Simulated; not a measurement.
**1,1-elimination**

Start structure (CH$_{5}$AlO, singlet), relaxed at PBE0-D4/def2-TZVP:

```xyz
8
angstrom
Al -0.2093 -0.7894 -0.3770
O 0.4447 -0.5894 -1.9330
H -0.8968 -2.1922 -0.1350
C -0.0836 0.6222 0.9613
H 0.8903 0.2044 -2.2235
H -0.6814 0.3992 1.8489
H 0.9523 0.7576 1.2908
H -0.4160 1.5877 0.5673
```

The step: CH₅AlO ([CH3][AlH][OH]) → CH₃Al ([CH3][Al]) + H₂O (still joined by a long Al–O bond); bonds formed: O2–H3; bonds broken: Al1–H3; bonds weakened to dative contacts: Al1–O2. Computed with an electronic-structure code (basis: def2-TZVPP and def2-QZVPP); correlated methods freeze the cores. Extrapolation: Hartree–Fock as exp(−7.88 √X), correlation as X^−2.97. Energies below are by CCSD(T) at an estimated basis limit (MP2 extrapolated from triple and quadruple zeta, plus CCSD(T) − MP2 in triple zeta).

(1) What are the electronic barrier and the energy of the step, from the start structure to the end structure? (Judge from chemistry; the value comes from the calculation.)

T1 diagnostic: at most 0.017. The restricted Hartree–Fock reference is unstable towards an unrestricted one at one or more of these structures. The start structure is not quite a true minimum (one mode of 27i cm⁻¹).

## Answers

(1) Computed: Barrier 3.287 eV; step energy 2.182 eV (uphill); reverse barrier, their difference, 1.105 eV. Barrier and step energy count from the start structure, the reverse barrier from the end structure.

The saddle point: One imaginary mode of 1491i cm⁻¹.
```csv
pair,start (Å),saddle (Å),end (Å)
O2–H3,2.76,1.30,0.96
Al1–O2,1.70,1.86,2.16
Al1–H3,1.58,1.73,2.77
```

Zero-point energy (harmonic, PBE0-D4): ZPE is 1.513 eV at the start and 1.408 eV at the saddle, so the barrier goes from 3.287 to 3.183 eV.

Labels in which every atom is bracketed show which atoms are joined, not bond orders.

For scale, one of the runs: CCSD(T)/def2-TZVPP, 174 basis functions, launched by `dft run in.yaml --threads 2 --pin off --events-out ev --progress --plain --max-ram 4352MiB`. The run took 31 s on 2 CPU threads of an Arm Neoverse V1 (shared host), with 1.5 GiB of host memory at its peak.
